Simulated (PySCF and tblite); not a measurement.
The numbers below are computed, except where a source is named.
System: 3-chloropropanoic acid, C3H5ClO2, numbered as in [O:1]=[C:2]([OH:3])[CH2:4][CH2:5][Cl:6].

Two runs for the rotation about the C2–O3 bond (torsion O1–C2–O3–H from 0° to 180°, rising) on the same B3LYP-D3(BJ)/def2-SVP geometries. The first, PBE0/pcSseg-1 + D3(BJ), gave a barrier of 13.5 kcal/mol. The second was started with:

```json
{"job": {"kind": "nmr", "xc": "PBE0", "basis": "STO-3G", "pop": false}, "charge": 0, "multiplicity": 1}
```

```
coarse grid: 10160 points
cycle   1  E = -718.9027504309  dE =  7.719e-01  |g| = 7.812e-01  |ddm| = 4.295e+00
cycle   2  E = -718.5890601730  dE =  3.137e-01  |g| = 1.413e+00  |ddm| = 2.461e+00
cycle   3  E = -719.0787927749  dE = -4.897e-01  |g| = 3.262e-01  |ddm| = 1.689e+00
cycle   4  E = -719.1085734909  dE = -2.978e-02  |g| = 7.174e-02  |ddm| = 4.768e-01
cycle   5  E = -719.1100807388  dE = -1.507e-03  |g| = 1.103e-02  |ddm| = 9.153e-02
cycle   6  E = -719.1101138663  dE = -3.313e-05  |g| = 2.400e-03  |ddm| = 1.454e-02
cycle   7  E = -719.1101154142  dE = -1.548e-06  |g| = 3.292e-04  |ddm| = 2.820e-03
final grid: 94648 points
cycle   8  E = -719.0574781501  dE =  3.196e-06  |g| = 7.853e-03  |ddm| = 1.743e-02
cycle   9  E = -719.0574504169  dE =  2.773e-05  |g| = 1.277e-02  |ddm| = 2.281e-02
cycle  10  E = -719.0574940351  dE = -4.362e-05  |g| = 2.071e-03  |ddm| = 1.541e-02
cycle  11  E = -719.0574953531  dE = -1.318e-06  |g| = 6.922e-05  |ddm| = 2.735e-03
cycle  12  E = -719.0574953543  dE = -1.283e-09  |g| = 2.093e-05  |ddm| = 9.953e-05
```

Q: What is wrong with the second run, and what did it give?

A: Its fault: minimal basis. It ran through; the barrier from its energies is 15.3 kcal/mol, off by 1.7.

Time and hardware: of two timed runs behind this (inputs of 11 atoms), the shorter needed 2 min of wall time and the longer 2.1 min, on one thread of Arm Neoverse V1. The hosts were shared, so the times are rough.
